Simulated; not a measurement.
The input, for the program:

```yaml
crystal:
  periodic: [false, false, false]
  atoms:
    - {symbol: Si, position_ang: [0.041195, -0.000001, 1.713745]}
    - {symbol: As, position_ang: [-0.039574, 0.000000, -0.616084]}
    - {symbol: H, position_ang: [0.896876, 1.136053, -0.978919]}
    - {symbol: H, position_ang: [0.896876, -1.136052, -0.978920]}
basis:
  gaussian: {orbitals: "6-31G*"}
magnetization: {spin_polarized: false, initial_magnetization: 1}
hamiltonian: {xc: {name: PBE0}}
correlation: {method: ccsd, electrons: outside_noble_gas}
accuracy: high
```

```sh
$ dft run in.yaml --threads 1 --pin off --events-out ev --progress --plain --max-ram 2393MiB
```

Output:

```
1040 factors; integrals over basis functions are off by at most 4.3e-9 eV
mean field evaluation 1: about -68729.8576 eV, gradient 8.9e0 eV
mean field evaluation 2: about -68729.9134 eV, gradient 8.9e0 eV
mean field evaluation 4: about -68730.2127 eV, gradient 3.3e0 eV
mean field evaluation 8: about -68730.2349 eV, gradient 6.0e-2 eV
mean field evaluation 16: about -68730.2349 eV, gradient 5.4e-5 eV
mean field evaluation 32: about -68730.2335 eV, gradient 2.1e-1 eV
mean field -68730.23488078 eV, -2525.7895448422 hartree, gradient 7.4e-8 eV, S^2 0.750000; 2 other end points of the search recorded, 0 dependent functions left out
mean field evaluation 64: about -68679.2935 eV, gradient 1.6e-1 eV
mean field evaluation 96: about -68679.3015 eV, gradient 1.0e-1 eV
19 core orbitals not correlated: weight in the atoms' cores, before any rotation towards them, 1.000 or more for the frozen orbitals, at most 0.000 for the correlated occupied ones
reference -68678.76381995 eV, -2523.8980182450 hartree; 6, 5 occupied and 33, 34 virtual orbitals, 1040 factors
second order -4.50201813 eV of doubles, -0.23085465 eV of singles
cycle   1  -5.20936032 eV  change   -4.8e-1 eV  update   7.7e-2
cycle   2  -5.41560033 eV  change   -2.1e-1 eV  update   2.8e-2
...
cycle  19  -5.48584896 eV  change    3.9e-8 eV  update   1.0e-7
cycle  20  -5.48584893 eV  change    2.2e-8 eV  update   6.2e-8
cycle  21  -5.48584895 eV  change   -1.8e-8 eV  update   4.0e-8
cycle  22  -5.48584894 eV  change    1.1e-8 eV  update   2.9e-8
cycle  23  -5.48584884 eV  change    9.6e-8 eV  update   9.6e-8
cycle  24  -5.48584882 eV  change    2.6e-8 eV  update   3.5e-8
cycle  25  -5.48584881 eV  change    4.3e-9 eV  update   1.2e-8
cycle  26  -5.48584881 eV  change  -4.5e-10 eV  update   5.5e-9
cycle  27  -5.48584881 eV  change  -4.4e-10 eV  update   2.6e-9
cycle  28  -5.48584881 eV  change   1.7e-10 eV  update   1.3e-9
Total energy: -68684.24966876 eV, -2524.0996194705 hartree
```

Ran on 1 thread of Intel Xeon 6975P-C, shared host: 7.5 s wall, 0.26 GiB peak host memory.
